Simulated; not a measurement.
System: C$_{2}$H$_{4}$N, charge 0, doublet. C2H4N (SMILES C1N[CH]1, doublet).
B3LYP-D3(BJ)/def2-TZVP minimum from the program:
```
C
H 1 1.0833
H 1 1.0868 2 114.94
C 1 1.4618 2 120.74 3 -154.50
H 4 1.0822 1 130.72 2 143.09
N 4 1.3905 5 126.76 1 -83.72
H 6 1.0168 4 117.12 5 15.52
```
Charge 0, spin multiplicity 2.

Total energies in aug-cc-pVDZ, 17 correlated electrons, 3 frozen orbitals. Open shells are spin-unrestricted; no spin-orbit coupling. Correlated methods leave the cores frozen. No relativity.

```json
[
 {"method": "HF", "program": "unnamed code", "energy (Eh)": "-132.41991", "minus CCSDT(Q) (mEh)": "485.26"},
 {"method": "MP2", "program": "unnamed code", "energy (Eh)": "-132.85486", "minus CCSDT(Q) (mEh)": "50.31"},
 {"method": "CCSD", "program": "unnamed code", "energy (Eh)": "-132.88615", "minus CCSDT(Q) (mEh)": "19.02"},
 {"method": "CCSD(T)", "program": "unnamed code", "energy (Eh)": "-132.90327", "minus CCSDT(Q) (mEh)": "1.89"},
 {"method": "CCSDT(Q)", "program": "unnamed code", "energy (Eh)": "-132.90516", "minus CCSDT(Q) (mEh)": "0.00"}
]
```

Rough core times of the program's runs on a shared machine: CCSD(T) 50 s, CCSDT(Q) 4 h.
